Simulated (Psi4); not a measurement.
**HF/STO-3G run of C2H2Cl2F2 (1,1-dichloro-2,2-difluoroethane)**

What is the vertical singlet–triplet gap of C2H2Cl2F2 (1,1-dichloro-2,2-difluoroethane) at HF/STO-3G? 

Program for the calculation: Psi4 1.11.

### 1 The molecule

C2H2Cl2F2 has 8 atoms, charge 0, and is taken as a singlet. SMILES: `FC(F)C(Cl)Cl`. Geometry: relaxed at PBE0-D4/def2-TZVP. This is one conformer, not always the lowest.

Bond lengths: F1–C2 1.348 Å, C2–F3 1.348 Å, C2–C4 1.524 Å, C4–Cl5 1.761 Å, C4–Cl6 1.761 Å, C2–H7 1.094 Å, C4–H8 1.089 Å. Some angles: F1–C2–F3 107.5°, F1–C2–C4 109.1°, F3–C2–C4 109.1°, C2–C4–Cl5 109.4°, C2–C4–Cl6 109.4°, Cl5–C4–Cl6 111.6°, F1–C2–H7 109.5°, F3–C2–H7 109.5°, C4–C2–H7 112.2°, C2–C4–H8 109.8°.

### 2 The energy at HF/STO-3G

File job.py:

```python
import psi4

psi4.set_memory(2200000000)
psi4.set_num_threads(1)
psi4.set_output_file('run.log', False)

m = psi4.geometry("""
F      0.77170746    -2.14922332     2.48459301
C      1.27154002    -0.58857410     0.53345079
F      2.43128384    -1.96578760    -1.26946132
C     -1.20880111     0.43578974    -0.51313623
Cl    -0.58502141     2.35917189    -3.15559696
Cl    -2.80994716     2.11163666     1.87394691
H      2.53393376     0.92129818     1.16531851
H     -2.40471429    -1.12431146    -1.11911471
units bohr
symmetry c1
""")

psi4.set_options({
    'basis': 'STO-3G',
    'reference': 'rhf',
    'puream': True,
    'e_convergence': 1e-09,
    'd_convergence': 1e-08,
    'scf_type': 'pk',
})

result, w = psi4.energy("hf", return_wfn=True)
print('E =', round(result, 9))
```

On the command line:

```console
$ python job.py
```

run.log (excerpt; [...] marks lines left out):

```text
[...]
  Running in c1 symmetry.
[...]
  Nuclear repulsion =  380.494885545790055
[...]
  Multiplicity = 1
[...]
  Nalpha       = 33
  Nbeta        = 33
[...]
    Number of basis functions: 40
[...]
   @RHF iter   1: -1180.94438763612516   -2.15900e+00   1.42725e-02 ADIIS/DIIS
[...]
   @RHF iter  10: -1181.19209691843184   -2.50111e-12   4.96644e-09 DIIS
[...]
    Orbital Energies [Eh]
    ---------------------
    Doubly Occupied:
       1A   -103.742007     2A   -103.741980     3A    -25.987014
       4A    -25.986857     5A    -11.249184     6A    -11.214533
       7A    -10.423079     8A    -10.422866     9A     -7.867365
      10A     -7.867271    11A     -7.861431    12A     -7.861228
      13A     -7.861205    14A     -7.861072    15A     -1.591797
      16A     -1.519238    17A     -1.173249    18A     -1.038703
      19A     -0.943590    20A     -0.826258    21A     -0.694644
      22A     -0.680485    23A     -0.644682    24A     -0.594013
      25A     -0.544015    26A     -0.514992    27A     -0.495258
      28A     -0.486585    29A     -0.461456    30A     -0.436450
      31A     -0.425150    32A     -0.408859    33A     -0.398133
[...]
  @RHF Final Energy: -1181.19209691843184
   => Energetics <=
    Nuclear Repulsion Energy =            380.4948855457900549
    One-Electron Energy =               -2395.7246644807414668
    Two-Electron Energy =                 834.0376820165193976
    Total Energy =                      -1181.1920969184320711
[...]
 Multipole Moments:
 ------------------------------------------------------------------------------------
     Multipole            Electronic (a.u.)      Nuclear  (a.u.)        Total (a.u.)
 ------------------------------------------------------------------------------------
 L = 1.  Multiply by 2.5417464519 to convert [e a0] to [Debye]
 Dipole X            :          0.4497967           -0.3050282            0.1447685
 Dipole Y            :         -0.6969599            0.3418579           -0.3551020
 Dipole Z            :          0.1653947           -0.1188945            0.0465001
 Magnitude           :                                                    0.3862870
[...]
```

Standard output:

```text
E = -1181.192096918
```

Run time: 2.5 s. Hardware: 1 thread of Intel Xeon Platinum 8259CL at 2.50GHz (Skylake/Cascade Lake), shared host; peak memory 0.18 GiB.

### 3 The triplet: energy and forces at UHF/STO-3G

File calc.in:

```
memory 2200 MB

molecule {
  0 3
  F      0.408370    -1.137320     1.314790
  C      0.672870    -0.311460     0.282290
  F      1.286580    -1.040250    -0.671770
  C     -0.639670     0.230610    -0.271540
  Cl    -0.309580     1.248420    -1.669870
  Cl    -1.486960     1.117430     0.991650
  H      1.340900     0.487530     0.616660
  H     -1.272520    -0.594960    -0.592210
  symmetry c1
  no_reorient
  no_com
}

set basis STO-3G
set reference uhf
set puream true
set e_convergence 1e-09
set d_convergence 1e-08
set scf_type pk
set maxiter 100

e, wfn = gradient('hf', return_wfn=True)
```

On the command line:

```console
$ psi4 -n 1 calc.in calc.out
```

calc.out (excerpt; [...] marks lines left out):

```text
[...]
  Running in c1 symmetry.
[...]
  Nuclear repulsion =  380.494885379981667
[...]
  Multiplicity = 3
[...]
  Nalpha       = 34
  Nbeta        = 32
[...]
    Number of basis functions: 40
[...]
   @UHF iter   1: -1180.58217227868454   -1.79678e+00   1.32851e-02 ADIIS/DIIS
[...]
   @UHF iter  33: -1180.84621178953898   -2.09184e-11   8.24177e-09 DIIS
[...]
   @S^2 Observed:                2.007593584E+00
[...]
  @UHF Final Energy: -1180.84621178953898
   => Energetics <=
    Nuclear Repulsion Energy =            380.4948853799816675
    One-Electron Energy =               -2396.5815966717582342
    Two-Electron Energy =                 835.2404995022375260
    Total Energy =                      -1180.8462117895389838
  UHF NO Occupations:
  HONO-2 :   32  A 1.9968687
  HONO-1 :   33  A 1.0000000
[...]
 Multipole Moments:
 ------------------------------------------------------------------------------------
     Multipole            Electronic (a.u.)      Nuclear  (a.u.)        Total (a.u.)
 ------------------------------------------------------------------------------------
 L = 1.  Multiply by 2.5417464519 to convert [e a0] to [Debye]
 Dipole X            :         28.5732289          -28.3818912            0.1913378
 Dipole Y            :        -38.2503371           37.8489277           -0.4014094
 Dipole Z            :         10.7491857          -10.6837745            0.0654112
 Magnitude           :                                                    0.4494644
[...]
  -Total Gradient:
     Atom            X                  Y                   Z
    ------   -----------------  -----------------  -----------------
       1        0.007069053135     0.021194029384    -0.030712178274
       2       -0.024178143555     0.001258168954    -0.010654100384
       3       -0.018688811328     0.018360438833     0.027530258884
       4       -0.001515190852     0.115020617834     0.005053663972
       5       -0.054022402032    -0.082297007737     0.172901108900
       6        0.094318138884    -0.065818848187    -0.162411685086
       7       -0.006177222474    -0.015724645527    -0.003499950796
       8        0.003194578236     0.008007246445     0.001792882811
[...]
```

It took 3.6 s on 1 thread of Intel Xeon Platinum 8259CL at 2.50GHz (Skylake/Cascade Lake), shared host; peak memory 0.18 GiB.

### 4 Results

Level: HF/STO-3G.

```
                                        quantity           value
                           singlet: total energy  -1181.19210 Eh
                          singlet: dipole moment          0.98 D
                            singlet: HOMO energy       -10.83 eV
                            singlet: LUMO energy         8.24 eV
                          singlet: HOMO–LUMO gap        19.08 eV
                           triplet: total energy  -1180.84621 Eh
                          triplet: dipole moment          1.14 D
     triplet: HOMO energy (highest over α and β)        -2.52 eV
      triplet: LUMO energy (lowest over α and β)        -2.19 eV
                                   triplet: ⟨S²⟩           2.008
               triplet: largest force on an atom     10.234 eV/Å
vertical energy of the triplet above the singlet        9.412 eV
```

**Reading.** At this shape the triplet lies 9.41 eV (217 kcal/mol) above the singlet. In a minimal basis such a difference can be off by several eV, whatever the method.
